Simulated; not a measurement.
## C2H2, SMILES C#C: the interaction energy of a dimer with the counterpoise correction, step by step

With the program, Python API.

The cells in order, each with its output:

**Cell 1**
```python
import dft as az
```

**Cell 2**
```python
FIRST = [
    ("C", (0.1559, -0.5407, 0.1991)),
    ("C", (-0.1565, 0.5405, -0.1991)),
    ("H", (0.4278, -1.4913, 0.5516)),
    ("H", (-0.4272, 1.4915, -0.5516)),
]
SECOND = [
    ("C", (0.4511, -3.7074, -1.161)),
    ("C", (0.7404, -4.5823, -0.4022)),
    ("H", (0.1943, -2.9366, -1.8258)),
    ("H", (0.9972, -5.3539, 0.2616)),
]
```

**Cell 3**
```python
def energy(atoms, ghosts=()):
    molecule = az.Crystal.molecule()
    for symbol, xyz in atoms:
        molecule = molecule.atom(symbol, xyz)
    calc = (
        molecule.calculation()
        .basis(gaussian="def2-SVP")
        .functional("hf")
        .scf(lower_state_search="light")
    )
    deck = calc.input()
    if ghosts:
        deck = deck.set(az.key.basis.gaussian.ghost_atoms, [{"symbol": s, "position_ang": list(xyz)} for s, xyz in ghosts])
    return az.Session.from_dict(deck).plan().execute().report["free_energy_ev"]
```

**Cell 4**
```python
# monomers in their own basis and in the basis of the dimer
both = energy(FIRST + SECOND)
alone = energy(FIRST) + energy(SECOND)
ghosted = energy(FIRST, SECOND) + energy(SECOND, FIRST)
print(f"dimer {both:.6f} eV")
print(f"interaction, uncorrected   {(both - alone):8.3f} eV")
print(f"interaction, counterpoise  {(both - ghosted):8.3f} eV")
print(f"basis-set superposition    {(alone - ghosted):8.3f} eV")
```
Output:
```text
dimer -4177.625811 eV
interaction, uncorrected     -0.019 eV
interaction, counterpoise    -0.007 eV
basis-set superposition       0.012 eV
```

Uncorrected it is -0.019 eV, with the counterpoise correction -0.007 eV; the difference, 0.01 eV, is the superposition error.

Reading the output:
- The settings weren't tested for convergence.
- The dimer is a generated trial pose of unrelaxed monomers, not a minimum, so the figure is no binding energy, and the basis set is small.
- Hartree-Fock leaves correlation out, so bond, atomisation and ionisation energies come out well too low.
- This level lacks the dispersion part of the attraction (electrostatics and induction are there), which can decide the sign where the interaction is weak.
- The whole script took 1.4 s on 1 thread of Arm Neoverse V2, with other jobs on the host, peak memory 0.18 GiB.
